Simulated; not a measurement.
Worked example: the barrier

An elementary step of C2H5FOS, singlet (C₂H₄OS (CC(O)=S) + HF → C₂H₄OS (CC(=O)S) + HF; bonds formed: H1–F7, S5–H6; bonds broken: H1–O2, H6–F7). “Start” is the structure reached by relaxing down from the saddle towards the reactants; PBE0-D4/def2-TZVP structures. The saddle:

H1  (-0.609, -1.746, 0.046)
O2  (-0.961, -0.659, 0.166)
C3  (0.026, 0.108, -0.001)
C4  (-0.220, 1.570, 0.116)
S5  (1.587, -0.465, -0.347)
H6  (1.027, -1.881, -0.296)
F7  (0.072, -2.715, -0.137)
H8  (-0.988, 1.856, -0.606)
H9  (0.684, 2.151, -0.052)
H10  (-0.618, 1.779, 1.112)
(Å)

Basis: def2-TZVPP and def2-QZVPP; cores frozen in the correlated methods.

Energies in eV:

| quantity | saddle | start |
| --- | --- | --- |
| Hartree–Fock, triple zeta (X = 3) | -17702.95247 | -17703.80894 |
| Hartree–Fock, quadruple zeta (X = 4) | -17703.56099 | -17704.42173 |
| MP2 correlation, X = 3 | -28.22829 | -27.81218 |
| MP2 correlation, X = 4 | -30.46892 | -30.05718 |
| CCSD(T) correlation, X = 3 | -30.16983 | -29.79350 |

Task: Work out the barrier at the basis limit: extrapolate Hartree–Fock as E(X) = E∞ + A exp(−7.88 √X) and the MP2 correlation as E(X) = E∞ + B X^−2.97 (the exponents that Neese and Valeev fitted for def2-TZVPP and QZVPP), then add CCSD(T) − MP2 in triple zeta.

Result: Each step is linear, so take the differences first (saddle − start): Hartree–Fock 0.85647 (X = 3) and 0.86074 (X = 4); MP2 correlation -0.41611 and -0.41174; CCSD(T) correlation -0.37633.
Two points give E∞ = E(4) + w [E(4) − E(3)], with w = 1/(exp(7.88 (2 − √3)) − 1) = 0.1377 for Hartree–Fock and w = 1/((4/3)^2.97 − 1) = 0.7407 for the correlation.
Hartree–Fock: 0.86074 + 0.1377 × 0.00427 = 0.8613 eV.
MP2 correlation: -0.41174 + 0.7407 × 0.00437 = -0.4085 eV.
CCSD(T) − MP2: -0.37633 − (-0.41611) = 0.0398 eV.
Sum: 0.8613 + (-0.4085) + 0.0398 = 0.4926 eV, or 11.36 kcal/mol. Plain CCSD(T) in triple zeta gives 0.4801 eV, so the larger basis shifts the result by 0.0125 eV.

The T1 diagnostic stays at or below 0.017.

For scale, one of the runs: CCSD(T)/def2-TZVPP, 236 basis functions, launched by `dft run in.yaml --threads 4 --pin off --events-out ev --progress --plain --max-ram 9574MiB`. Hardware: 4 CPU threads of a Oxide Virtual Turin-like, shared host. Wall time 70 s; peak host memory 4.6 GiB.
